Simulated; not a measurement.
Saddle height: PBE against B3LYP (VWN5) for 7 period-3 main-group species (kcal/mol; each level at its own relaxed geometries; where no basis is named, def2-TZVP; DFT functionals carry a dispersion term only where D3 is named).

| species | quantity | PBE | B3LYP (VWN5) | PBE − B3LYP (VWN5) |
|---|---|---|---|---|
| Si(OH)4 (SMILES O[Si](O)(O)O), singlet | C2v saddle (square planar at Si, all atoms in one plane; mode on H/O atoms) above the S4 minimum | 49.1 | 54.4 | -5.3 |
| disilylmethane (SMILES [SiH3]C[SiH3]), singlet | Cs saddle (; mode on H atoms) above the C2v minimum | 1.0 | 1.1 | -0.1 |
| Al2H2O3 (four-membered Al2O2 ring, SMILES [OH][Al]1[O][AlH][O]1), singlet | Cs saddle (OH turned out of the ring plane; mode on the hydroxyl H atom) above the Cs minimum | 2.0 | 1.8 | +0.2 |
| SiF4, singlet | D4h saddle (square planar; mode on F atoms) above the Td minimum | 58.9 | 63.1 | -4.2 |
| SiCl3(OH), singlet | Cs saddle (tetrahedral; mode on H atoms) above the Cs minimum | 0.4 | 0.4 | 0.0 |
| SiFCl3, singlet | C2v saddle (square planar, trans Cl/Cl, Cl/F; mode on F/Cl atoms) above the C3v minimum | 55.6 | 60.1 | -4.5 |
| [C2H7Si]+, singlet | Cs saddle (; mode on H atoms) above the C2v minimum | 0.2 | 0.2 | 0.0 |

Over these rows PBE lies above B3LYP (VWN5) in 1 and below it in 4. Mean signed difference -1.98 kcal/mol (median -0.07), mean absolute 2.04 kcal/mol. Range: -5.3 (Si(OH)4 (SMILES O[Si](O)(O)O), singlet) to +0.2 (Al2H2O3, singlet); nearest: SiCl3(OH), singlet; [C2H7Si]+, singlet.

Energies are electronic, between relaxed structures, without zero-point terms. B3LYP (VWN5) is itself an approximate functional, so these are differences between two approximations. How the rows were picked: each rests on the lowest structure that B3LYP (VWN5) found for a species, and only if it has the bonds drawn (isomer and cluster sets apart). 8 such values of this class stand on points that pass the checks (modes over 15 cm⁻¹, clear bonding, no singlet with degenerate open orbitals and, where defined, T1 under 0.022 for singlets or 0.03 for open shells and <S²> within 0.1 of the pure value); species with a large T1 in CCSD(T) are not taken. For 7 of them PBE reaches like points (same bonds, angles within 12°, torsions within 30°, angle sums at three-coordinate atoms within 8°) that pass too; the other 1 are left out, so the spread may be understated. All of them are shown. Differences are taken before rounding.
